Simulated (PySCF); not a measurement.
Constitutional and geometric isomers with formula C3H6O. Gas-phase values, no solvent. One relaxed conformer stands for each flexible species; it need not be the lowest. Strings in code marks are SMILES.

These are PBE-D3(BJ)/def2-TZVP // B3LYP-D3(BJ)/def2-TZVP run with PySCF 2.14.0 values and carry that method's errors. All candidates: neutral, multiplicity 1. Delta-SCF ions had no search for a lower state. Excitations are Tamm–Dancoff values on a coarser integration grid. The basis has no diffuse functions, so Rydberg states are missing or too high.

```json
{
  "S1 excitation (TDA)": "6.94 eV",
  "vertical ionisation energy (Delta-SCF)": "10.02 eV",
  "T1 excitation (TDA)": "6.78 eV"
}
```

### Question
Which member has these values?
A) `C/C=C/O` (C–C–O–H torsion 180°)
B) `C1COC1`
C) `CC(C)=O`
D) `C[C@@H]1CO1`

### Answer
D, `C[C@@H]1CO1`. The others give `CC(C)=O`: 4.33 eV, 9.44 eV, 3.70 eV; `C1COC1`: 6.15 eV, 9.28 eV, 5.90 eV; `C/C=C/O` (C–C–O–H torsion 180°): 5.25 eV, 8.50 eV, 4.25 eV
